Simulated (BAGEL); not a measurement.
**HF/6-31G(d) (density fitting with qzvpp-jkfit, spherical functions) run of C2H4F2O (SMILES COC(F)F)**

Aim: the vertical singlet–triplet gap of C2H4F2O at HF/6-31G* (density fitting with qzvpp-jkfit, spherical functions), from 2 runs. 

The calculation is run with BAGEL 1.2.2.

## Step 1: The molecule

C2H4F2O: 9 atoms, total charge 0, spin state singlet. SMILES: `COC(F)F`. The coordinates come from a PBE0-D4/def2-TZVP relaxation. This is one conformer, not always the lowest.

Bond lengths: C1–O2 1.417 Å, O2–C3 1.349 Å, C3–F4 1.360 Å, C3–F5 1.336 Å, C1–H6 1.096 Å, C1–H7 1.088 Å, C1–H8 1.093 Å, C3–H9 1.099 Å. Some angles: C1–O2–C3 113.9°, O2–C3–F4 111.2°, O2–C3–F5 107.6°, F4–C3–F5 107.4°, O2–C1–H6 110.9°, O2–C1–H7 106.4°, O2–C1–H8 111.2°, O2–C3–H9 113.6°, F4–C3–H9 107.3°, F5–C3–H9 109.7°.

## Step 2: A single-point energy at HF/6-31G(d) (density fitting with qzvpp-jkfit, spherical functions)

Input file hf.json:

```json
{ "bagel" : [

{
  "title" : "molecule",
  "basis" : "6-31gs.json",
  "df_basis" : "qzvpp-jkfit",
  "angstrom" : true,
  "geometry" : [
    { "atom" : "C", "xyz" : [      -0.560000,      -0.363900,      -0.987900 ] },
    { "atom" : "O", "xyz" : [       0.678700,       0.036200,      -0.429000 ] },
    { "atom" : "C", "xyz" : [       0.604600,       0.382100,       0.873300 ] },
    { "atom" : "F", "xyz" : [       0.382200,      -0.706300,       1.658700 ] },
    { "atom" : "F", "xyz" : [       1.789300,       0.891600,       1.222900 ] },
    { "atom" : "H", "xyz" : [      -1.321600,       0.411900,      -0.848400 ] },
    { "atom" : "H", "xyz" : [      -0.385900,      -0.506900,      -2.051900 ] },
    { "atom" : "H", "xyz" : [      -0.908700,      -1.300000,      -0.545200 ] },
    { "atom" : "H", "xyz" : [      -0.190200,       1.108900,       1.090500 ] }
  ]
},

{
  "title" : "hf"
},

{
  "title" : "print",
  "file" : "orbitals.molden",
  "orbitals" : true
}

]}
```

The basis set 6-31G* is read from a file made from the Basis Set Exchange's data (not shown).

Started as:

```
BAGEL_NUM_THREADS=1 BAGEL hf.json > hf.out
```

What it wrote:

```text
* using 1 threads per process

  ===============================================================
  ===============================================================

  *** Geometry ***

  { "atom" : "C", "xyz" : [     -1.058247,     -0.687671,     -1.866860 ] },
  { "atom" : "O", "xyz" : [      1.282557,      0.068408,     -0.810693 ] },
  { "atom" : "C", "xyz" : [      1.142528,      0.722064,      1.650298 ] },
  { "atom" : "F", "xyz" : [      0.722253,     -1.334714,      3.134489 ] },
  { "atom" : "F", "xyz" : [      3.381287,      1.684880,      2.310946 ] },
  { "atom" : "H", "xyz" : [     -2.497462,      0.778378,     -1.603244 ] },
  { "atom" : "H", "xyz" : [     -0.729245,     -0.957902,     -3.877529 ] },
  { "atom" : "H", "xyz" : [     -1.717194,     -2.456644,     -1.030279 ] },
  { "atom" : "H", "xyz" : [     -0.359426,      2.095517,      2.060746 ] },

  Number of auxiliary basis functions:      453

  Since a DF basis is specified, we compute 2- and 3-index integrals:
    o Being stored without compression. Storage requirement is 0.022 GB

  Number of basis functions:       78
  Number of electrons      :       42

    * METHOD: MOLECULE                             0.17

  *** RHF ***

  === Nuclear Repulsion ===
   198.9479422705

      * DIIS with orbital gradients will be used.

  === RHF iteration (6-31gs.json) ===
      0       -351.55656104          0.02348748           0.05
      1       -351.72096303          0.01433415           0.04
      2       -351.79270087          0.00149728           0.04
      3       -351.79420357          0.00023300           0.04
      4       -351.79424804          0.00007930           0.04
      5       -351.79425399          0.00002011           0.04
      6       -351.79425436          0.00000723           0.05
      7       -351.79425439          0.00000226           0.05
      8       -351.79425440          0.00000049           0.04
      9       -351.79425440          0.00000022           0.04
     10       -351.79425440          0.00000005           0.04
     11       -351.79425440          0.00000001           0.04
     12       -351.79425440          0.00000001           0.05
    * SCF iteration converged.

    * Permanent dipole moment:
           (    1.120929,    -0.177379,     0.508572) a.u.

    * METHOD: HF                                   0.69

    * METHOD: PRINT                                0.01

  ===============================================================
```

Wall time 1 s (1 thread of Arm Neoverse V2, shared host).

## Step 3: The triplet at the same level

Input file input.json:

```json
{ "bagel" : [

{
  "title" : "molecule",
  "basis" : "6-31gs.json",
  "df_basis" : "qzvpp-jkfit",
  "angstrom" : true,
  "geometry" : [
    { "atom" : "C", "xyz" : [   -0.560000,   -0.363900,   -0.987900 ] },
    { "atom" : "O", "xyz" : [    0.678700,    0.036200,   -0.429000 ] },
    { "atom" : "C", "xyz" : [    0.604600,    0.382100,    0.873300 ] },
    { "atom" : "F", "xyz" : [    0.382200,   -0.706300,    1.658700 ] },
    { "atom" : "F", "xyz" : [    1.789300,    0.891600,    1.222900 ] },
    { "atom" : "H", "xyz" : [   -1.321600,    0.411900,   -0.848400 ] },
    { "atom" : "H", "xyz" : [   -0.385900,   -0.506900,   -2.051900 ] },
    { "atom" : "H", "xyz" : [   -0.908700,   -1.300000,   -0.545200 ] },
    { "atom" : "H", "xyz" : [   -0.190200,    1.108900,    1.090500 ] }
  ]
},
{ "title" : "uhf", "nopen" : 2 },
{ "title" : "print", "file" : "orbitals.molden", "orbitals" : true }

]}
```

The basis set 6-31G* is read from a file made from the Basis Set Exchange's data (not shown).

Started as:

```
BAGEL_NUM_THREADS=1 BAGEL input.json > input.out
```

What it wrote:

```text
* using 1 threads per process

  ===============================================================
  ===============================================================

  *** Geometry ***

  { "atom" : "C", "xyz" : [     -1.058247,     -0.687671,     -1.866860 ] },
  { "atom" : "O", "xyz" : [      1.282557,      0.068408,     -0.810693 ] },
  { "atom" : "C", "xyz" : [      1.142528,      0.722064,      1.650298 ] },
  { "atom" : "F", "xyz" : [      0.722253,     -1.334714,      3.134489 ] },
  { "atom" : "F", "xyz" : [      3.381287,      1.684880,      2.310946 ] },
  { "atom" : "H", "xyz" : [     -2.497462,      0.778378,     -1.603244 ] },
  { "atom" : "H", "xyz" : [     -0.729245,     -0.957902,     -3.877529 ] },
  { "atom" : "H", "xyz" : [     -1.717194,     -2.456644,     -1.030279 ] },
  { "atom" : "H", "xyz" : [     -0.359426,      2.095517,      2.060746 ] },

  Number of auxiliary basis functions:      453

  Since a DF basis is specified, we compute 2- and 3-index integrals:
    o Being stored without compression. Storage requirement is 0.022 GB

  Number of basis functions:       78
  Number of electrons      :       42

    * METHOD: MOLECULE                             0.17

  *** Open-shell HF ***

  === Nuclear Repulsion ===
   198.9479422705

      * DIIS with orbital gradients will be used.

  === UHF iteration (6-31gs.json) ===
      0       -351.12472356          0.04661737           0.08
      1       -351.31390518          0.02968834           0.09
      2       -351.38062835          0.01787213           0.09
      3       -351.41602778          0.00322476           0.09
      4       -351.42580159          0.00176432           0.08
      5       -351.42891596          0.00095358           0.09
      6       -351.43025536          0.00030389           0.09
      7       -351.43045171          0.00024569           0.09
      8       -351.43059915          0.00018759           0.09
      9       -351.43076938          0.00014997           0.09
[... 20 lines of this table left out ...]
     30       -351.43093149          0.00000005           0.09
     31       -351.43093149          0.00000003           0.09
     32       -351.43093149          0.00000001           0.09
     33       -351.43093149          0.00000001           0.09
    * SCF iteration converged.

    * S^2 (UHF) is 2.0127

    * Permanent dipole moment:
           (    0.079290,    -0.555170,    -0.307523) a.u.

    * METHOD: UHF                                  3.08

    * METHOD: PRINT                                0.01

  ===============================================================
```

It took 3.6 s on 1 thread of Arm Neoverse V2, shared host.

## Step 4: Outcome

At HF/6-31G* (density fitting with qzvpp-jkfit, spherical functions):

```
                                        quantity          value
                           singlet: total energy  -351.79425 Eh
                          singlet: dipole moment         3.16 D
                            singlet: HOMO energy      -13.07 eV
                            singlet: LUMO energy        6.36 eV
                          singlet: HOMO–LUMO gap       19.43 eV
                           triplet: total energy  -351.43093 Eh
                          triplet: dipole moment         1.63 D
                                   triplet: ⟨S²⟩          2.013
vertical energy of the triplet above the singlet       9.887 eV
```

At this shape the triplet lies 9.89 eV (954 kJ/mol) above the singlet.
